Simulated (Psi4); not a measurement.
**SiPH5 (SMILES [SiH3]P) at PBE0/def2-QZVP (density fitting, sweep point 5)**

What is the vertical ionisation energy of SiPH5 at PBE0/def2-QZVP (density fitting, sweep point 5)? 

The calculation is run with Psi4 1.11.

## 1. The molecule

SiPH5 has 7 atoms, charge 0, and is taken as a singlet. SMILES: `[SiH3]P`. The shape is that of a GFN2-xTB optimisation.

Bond lengths: Si1–P2 2.234 Å, Si1–H3 1.462 Å, Si1–H4 1.462 Å, Si1–H5 1.465 Å, P2–H6 1.383 Å, P2–H7 1.383 Å. Angles: Si1–P2–H6 95.7°, Si1–P2–H7 95.8°, P2–Si1–H3 106.9°, P2–Si1–H4 106.8°, P2–Si1–H5 113.1°, H6–P2–H7 92.2°, H3–Si1–H4 111.1°, H3–Si1–H5 109.5°, H4–Si1–H5 109.5°.

## 2. A single-point energy at PBE0/def2-QZVP (density fitting, sweep point 5)

h5psi.in

```
memory 1600 mb

molecule m {
  Si    -0.640830    -0.361550    -0.395920
  P      1.061310    -0.009120     1.007680
  H     -1.825500    -0.602940     0.426340
  H     -0.298920    -1.544330    -1.184630
  H     -0.890510     0.768910    -1.293660
  H      0.664680     1.260240     1.387120
  H      1.929760     0.488790     0.053060
  symmetry c1
}

set basis def2-QZVP
set puream true
set scf_type df
set dft_radial_points 99
set dft_spherical_points 590

E, wfn = energy("pbe0", return_wfn=True)
```

Launch:

```
$ psi4 -n 1 h5psi.in h5psi.out
```

h5psi.out:

```text
[...]
  Running in c1 symmetry.
[...]
  Nuclear repulsion =   91.502975466955917
[...]
  Multiplicity = 1
[...]
  Nalpha       = 17
  Nbeta        = 17
[...]
    Number of basis functions: 290
[...]
   @DF-RKS iter   1:  -633.53988522397958   -2.87407e-01   1.80066e-03 ADIIS/DIIS
[...]
   @DF-RKS iter   7:  -633.62373551189546   -1.26186e-07   3.62959e-07 DIIS
[...]
    Orbital Energies [Eh]
    ---------------------
    Doubly Occupied:
       1A    -77.194527     2A    -66.242056     3A     -6.598095
       4A     -5.328099     5A     -4.733629     6A     -4.732790
       7A     -4.730088     8A     -3.662078     9A     -3.661119
      10A     -3.661075    11A     -0.671822    12A     -0.544932
      13A     -0.413274    14A     -0.379647    15A     -0.363255
      16A     -0.340227    17A     -0.276600
[...]
  @DF-RKS Final Energy:  -633.62373551189546
   => Energetics <=
    Nuclear Repulsion Energy =             91.5029754669559168
    One-Electron Energy =               -1058.6911716017266372
    Two-Electron Energy =                 368.1598149087740808
    DFT Exchange-Correlation Energy =     -34.5953542858988072
    Empirical Dispersion Energy =           0.0000000000000000
    VV10 Nonlocal Energy =                  0.0000000000000000
    Total Energy =                       -633.6237355118953474
[...]
 Multipole Moments:
 ------------------------------------------------------------------------------------
     Multipole            Electronic (a.u.)      Nuclear  (a.u.)        Total (a.u.)
 ------------------------------------------------------------------------------------
 L = 1.  Multiply by 2.5417464519 to convert [e a0] to [Debye]
 Dipole X            :          2.1595339           -2.2444638           -0.0849299
 Dipole Y            :         -0.7461938            0.9415574            0.1953636
 Dipole Z            :          2.4724048           -2.6650463           -0.1926415
 Magnitude           :                                                    0.2872121
[...]
```

Run time: 100 s. Hardware: 1 thread of Intel Xeon at 2.70GHz, shared host; peak memory 1.3 GiB.

## 3. The doublet cation, same level

input.dat

```
memory 1600 MB

molecule {
  1 2
  Si    -0.640830    -0.361550    -0.395920
  P      1.061310    -0.009120     1.007680
  H     -1.825500    -0.602940     0.426340
  H     -0.298920    -1.544330    -1.184630
  H     -0.890510     0.768910    -1.293660
  H      0.664680     1.260240     1.387120
  H      1.929760     0.488790     0.053060
  symmetry c1
}

set {
  basis                def2-QZVP
  reference            uks
  puream               true
  scf_type             df
  dft_radial_points    99
  dft_spherical_points 590
  maxiter              150
}

e_tot, wfn = energy("pbe0", return_wfn=True)
```

Launch:

```
$ psi4 input.dat output.dat -n 1
```

output.dat:

```text
[...]
  Running in c1 symmetry.
[...]
  Nuclear repulsion =   91.502975466955917
[...]
  Multiplicity = 2
[...]
  Nalpha       = 17
  Nbeta        = 16
[...]
    Number of basis functions: 290
[...]
   @DF-UKS iter   1:  -633.20997966546008    4.24990e-02   1.55381e-03 ADIIS/DIIS
[...]
   @DF-UKS iter   9:  -633.26706972436773   -5.66138e-07   3.85821e-07 DIIS
[...]
   @S^2 Observed:                7.563958086E-01
[...]
    Orbital Energies [Eh]
    ---------------------
    Alpha Occupied:
       1A    -77.508568     2A    -66.466000     3A     -6.909360
       4A     -5.552011     5A     -5.050693     6A     -5.042138
       7A     -5.040708     8A     -3.888976     9A     -3.883781
      10A     -3.883251    11A     -0.952466    12A     -0.767051
      13A     -0.668932    14A     -0.626442    15A     -0.578139
      16A     -0.565282    17A     -0.562487
    Alpha Virtual:
      18A     -0.222860    19A     -0.222241    20A     -0.184629
      21A     -0.166924    22A     -0.165283    23A     -0.113199
      24A     -0.100833    25A     -0.081800    26A     -0.078534
[...]
  @DF-UKS Final Energy:  -633.26706972436773
   => Energetics <=
    Nuclear Repulsion Energy =             91.5029754669559168
    One-Electron Energy =               -1049.9947358172744316
    Two-Electron Energy =                 359.6027110191486145
    DFT Exchange-Correlation Energy =     -34.3780203931978576
    Empirical Dispersion Energy =           0.0000000000000000
    VV10 Nonlocal Energy =                  0.0000000000000000
    Total Energy =                       -633.2670697243677296
[...]
 Multipole Moments:
 ------------------------------------------------------------------------------------
     Multipole            Electronic (a.u.)      Nuclear  (a.u.)        Total (a.u.)
 ------------------------------------------------------------------------------------
 L = 1.  Multiply by 2.5417464519 to convert [e a0] to [Debye]
 Dipole X            :          2.7623423           -2.2444638            0.5178785
 Dipole Y            :         -0.5754493            0.9415574            0.3661081
 Dipole Z            :          2.9428081           -2.6650463            0.2777618
 Magnitude           :                                                    0.6923762
[...]
```

Run time: 3.5 min. Hardware: 1 thread of Intel Xeon at 2.70GHz, shared host; peak memory 1.3 GiB.

## 4. Results

Level: PBE0/def2-QZVP (density fitting, sweep point 5).

| quantity | value |
| --- | --- |
| singlet SiPH5: total energy | -633.62374 Eh |
| singlet SiPH5: dipole moment | 0.73 D |
| singlet SiPH5: HOMO energy | -7.53 eV |
| singlet SiPH5: LUMO energy | 0.13 eV |
| singlet SiPH5: HOMO–LUMO gap | 7.65 eV |
| doublet cation: total energy | -633.26707 Eh |
| doublet cation: HOMO energy (highest over α and β) | -15.22 eV |
| doublet cation: LUMO energy (lowest over α and β) | -11.81 eV |
| doublet cation: ⟨S²⟩ | 0.756 |
| vertical ionisation energy (to the doublet cation) | 9.705 eV |

**Reading.** The vertical ionisation energy comes to 9.71 eV (224 kcal/mol). The negative HOMO energy of the first species, 7.53 eV, lies 2.18 eV below that difference.
